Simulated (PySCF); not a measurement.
Gas-phase reaction: 4 AlCH3 ⇌ 4 AlH + H2 + C4H6 (cyclic)

Method: PySCF energies plus ideal-gas RRHO corrections (1 bar). † marks an energy on the PBE0/def2-TZVP geometry and frequencies; other levels use their own. MP2 and CCSD(T) freeze the core. 6-31G* has spherical d functions here. All species are closed-shell singlets. B3LYP is the form with VWN-RPA correlation. AlCH3: computed as isolated molecules; such fragments, hydroxides, amides, oligomers or adducts are transient or little studied in the gas. MP2 isn't extrapolated to the basis-set limit; its ΔH°(298 K) is 427.2 kJ in def2-SVP and 450.8 kJ in def2-TZVPP. CCSD(T) isn't extrapolated to the basis-set limit; its ΔH°(298 K) is 406.3 kJ in def2-SVP and 431.7 kJ in def2-TZVPP. The harmonic model lacks anharmonicity and excited electronic states, which grow with temperature; levels with a mode under 35 cm⁻¹ are left out.

```
level                ΔE electronic, kJ  ΔH°(298 K), kJ  ΔS°(298 K), J/K  ΔG°(1400 K), kJ
-------------------  -----------------  --------------  ---------------  ---------------
B3LYP/6-31G*                       460             408              186              138
B3LYP/def2-TZVP†                   478             430              183              166
CCSD(T)/def2-TZVPP†                480             432              183              169
HF/6-31G*                          437             385              189              111
M06-2X/def2-TZVP†                  512             464              183              201
MP2/def2-SVP†                      476             427              183              164
PBE/def2-SVP                       480             432              181              173
PBE/def2-TZVP†                     494             446              183              183
PBE0/def2-TZVP                     502             454              183              191
r2SCAN/def2-TZVP†                  519             471              183              207
ωB97X-V/def2-TZVP†                 485             437              183              174
```
ΔH° is lowest at HF/6-31G* and highest at r2SCAN/def2-TZVP†. No reference value is set beside these.
